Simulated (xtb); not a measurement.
xtb input:

```bash
xtb mol.xyz --gfn 2 --ohess tight --chrg 0 --uhf 0
```
mol.xyz:
```
9

S     -0.02003854     0.00290177     1.78887584
C     -0.01107174     1.23194857     0.55426694
C     -0.00568615    -1.26105005     0.59949672
C     -0.02733840     0.73076280    -0.70931841
C      0.03665416    -0.74090431    -0.72333082
H     -0.00054198     2.29975636     0.84393238
H     -0.02841588    -2.25737732     0.88601002
H     -0.02335878     1.30724180    -1.60802205
H      0.02040465    -1.30785136    -1.56645888
```

Problem. Which total energy does the run end on?

Solution. -13.81828 Eh (GFN2-xTB).
